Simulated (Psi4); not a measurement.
# SiNH4O (SMILES [O]N[SiH3]) at U-wB97X-V/def2-SVPD

What is the vertical ionisation energy of SiNH4O at U-wB97X-V/def2-SVPD? 

The results are computed with Psi4 1.11.

**1. The structure to begin with**

SiNH4O: 7 atoms, total charge 0, spin state doublet. As SMILES, `[O]N[SiH3]`. Geometry: relaxed at GFN2-xTB.

Bond lengths: O1–N2 1.283 Å, N2–Si3 1.756 Å, N2–H4 1.022 Å, Si3–H5 1.462 Å, Si3–H6 1.460 Å, Si3–H7 1.460 Å. Angles: O1–N2–Si3 120.5°, O1–N2–H4 114.4°, Si3–N2–H4 125.1°, N2–Si3–H5 101.4°, N2–Si3–H6 107.6°, N2–Si3–H7 107.6°, H5–Si3–H6 113.9°, H5–Si3–H7 113.9°, H6–Si3–H7 111.5°.

**2. A single-point energy at U-wB97X-V/def2-SVPD**

calc.inp reads:

```
memory 1.6 GB

molecule geom {
  0 2
  O     -0.319550    -1.681360     0.963970
  N     -0.466220    -0.878510    -0.025620
  Si     0.335030     0.684380    -0.030540
  H     -1.070320    -1.232130    -0.770820
  H     -0.101510     1.229980    -1.314450
  H     -0.150000     1.433580     1.125080
  H      1.772560     0.444060     0.052370
  symmetry c1
  no_reorient
  no_com
}

set basis def2-SVPD
set reference uks
set puream true
set e_convergence 1e-09
set d_convergence 1e-08
set scf_type pk
set dft_radial_points 99
set dft_spherical_points 590
set maxiter 200

energy("wb97x-v")
print_variables()
```

The run is started by

```console
$ psi4 -n 1 calc.inp calc.out
```

calc.out, cut to the lines that bear on the results:

```text
[...]
  Running in c1 symmetry.
[...]
  Nuclear repulsion =  108.348355561687896
[...]
  Multiplicity = 2
[...]
  Nalpha       = 17
  Nbeta        = 16
[...]
    Number of basis functions: 99
[...]
   @UKS iter   1:  -421.43427387878313   -5.20207e-01   4.27564e-03 ADIIS/DIIS
[...]
   @UKS iter  13:  -421.52774644141027   -4.94538e-12   3.55534e-09 DIIS
[...]
   @S^2 Observed:                7.542211580E-01
[...]
    Orbital Energies [Eh]
    ---------------------
    Alpha Occupied:
       1A    -66.164167     2A    -19.251535     3A    -14.502713
       4A     -5.422793     5A     -3.778120     6A     -3.775491
       7A     -3.774991     8A     -1.223922     9A     -0.891474
      10A     -0.711126    11A     -0.617306    12A     -0.576322
      13A     -0.561137    14A     -0.478787    15A     -0.472320
      16A     -0.383213    17A     -0.334297
    Alpha Virtual:
      18A      0.066977    19A      0.076019    20A      0.113936
      21A      0.118218    22A      0.129232    23A      0.152022
      24A      0.181655    25A      0.185118    26A      0.194303
[...]
  @UKS Final Energy:  -421.52774644141027
   => Energetics <=
    Nuclear Repulsion Energy =            108.3483555616878959
    One-Electron Energy =                -795.9864857740456046
    Two-Electron Energy =                 293.4002137347467851
    DFT Exchange-Correlation Energy =     -27.4249536489052872
    Empirical Dispersion Energy =           0.0000000000000000
    VV10 Nonlocal Energy =                  0.1351236851059511
    Total Energy =                       -421.5277464414102724
[...]
 Multipole Moments:
 ------------------------------------------------------------------------------------
     Multipole            Electronic (a.u.)      Nuclear  (a.u.)        Total (a.u.)
 ------------------------------------------------------------------------------------
 L = 1.  Multiply by 2.5417464519 to convert [e a0] to [Debye]
 Dipole X            :          1.2025356           -1.2827272           -0.0801916
 Dipole Y            :         16.1731602          -15.3892493            0.7839110
 Dipole Z            :        -12.5660965           11.7107084           -0.8553881
 Magnitude           :                                                    1.1630288
[...]
```

It took 3.2 min on 1 thread of Intel Xeon Platinum 8259CL at 2.50GHz (Skylake/Cascade Lake), shared host; peak memory 0.86 GiB.

**3. The singlet cation, same level**

h4nosi.dat reads:

```
memory 1.6 GB

molecule system {
  1 1
  O     -0.319550    -1.681360     0.963970
  N     -0.466220    -0.878510    -0.025620
  Si     0.335030     0.684380    -0.030540
  H     -1.070320    -1.232130    -0.770820
  H     -0.101510     1.229980    -1.314450
  H     -0.150000     1.433580     1.125080
  H      1.772560     0.444060     0.052370
  symmetry c1
}

set {
  basis                def2-SVPD
  puream               true
  e_convergence        1e-09
  d_convergence        1e-08
  scf_type             pk
  dft_radial_points    99
  dft_spherical_points 590
}

energy('wb97x-v')
print_variables()
```

The run is started by

```console
$ psi4 -n 1 h4nosi.dat h4nosi.out
```

h4nosi.out, cut to the lines that bear on the results:

```text
[...]
  Running in c1 symmetry.
[...]
  Nuclear repulsion =  108.348355561687896
[...]
  Multiplicity = 1
[...]
  Nalpha       = 16
  Nbeta        = 16
[...]
    Number of basis functions: 99
[...]
   @RKS iter   1:  -421.12463648729187   -2.10570e-01   3.34262e-03 DIIS/ADIIS
[...]
   @RKS iter  11:  -421.18602279769863   -1.19940e-11   5.20712e-09 DIIS
[...]
    Orbital Energies [Eh]
    ---------------------
    Doubly Occupied:
       1A    -66.385009     2A    -19.625016     3A    -14.873442
       4A     -5.646807     5A     -4.004301     6A     -3.997714
       7A     -3.997648     8A     -1.557220     9A     -1.201404
      10A     -1.001745    11A     -0.921704    12A     -0.859506
      13A     -0.819715    14A     -0.703021    15A     -0.681625
      16A     -0.680104
[...]
  @RKS Final Energy:  -421.18602279769863
   => Energetics <=
    Nuclear Repulsion Energy =            108.3483555616878959
    One-Electron Energy =                -786.7866278354794076
    Two-Electron Energy =                 284.3402981324215375
    DFT Exchange-Correlation Energy =     -27.2203740613015164
    Empirical Dispersion Energy =           0.0000000000000000
    VV10 Nonlocal Energy =                  0.1323254049728907
    Total Energy =                       -421.1860227976986266
[...]
 Multipole Moments:
 ------------------------------------------------------------------------------------
     Multipole            Electronic (a.u.)      Nuclear  (a.u.)        Total (a.u.)
 ------------------------------------------------------------------------------------
 L = 1.  Multiply by 2.5417464519 to convert [e a0] to [Debye]
 Dipole X            :         -0.9131853            0.5399628           -0.3732225
 Dipole Y            :         -2.7510397            2.8726710            0.1216313
 Dipole Z            :          0.8873307           -1.6558487           -0.7685180
 Magnitude           :                                                    0.8629653
[...]
```

It took 2.5 min on 1 thread of Intel Xeon Platinum 8259CL at 2.50GHz (Skylake/Cascade Lake), shared host; peak memory 0.85 GiB.

**4. Results**

At U-wB97X-V/def2-SVPD:

| quantity | value |
| --- | --- |
| doublet SiNH4O: total energy | -421.52775 Eh |
| doublet SiNH4O: dipole moment | 2.96 D |
| doublet SiNH4O: HOMO energy (highest over α and β) | -9.10 eV |
| doublet SiNH4O: LUMO energy (lowest over α and β) | 0.25 eV |
| doublet SiNH4O: ⟨S²⟩ | 0.754 |
| singlet cation: total energy | -421.18602 Eh |
| singlet cation: HOMO energy | -18.51 eV |
| singlet cation: LUMO energy | -9.48 eV |
| singlet cation: HOMO–LUMO gap | 9.03 eV |
| vertical ionisation energy (to the singlet cation) | 9.299 eV |

**Reading.** The vertical ionisation energy comes to 9.30 eV (214 kcal/mol). Only the singlet of the ionised species was computed; a triplet could lie lower.
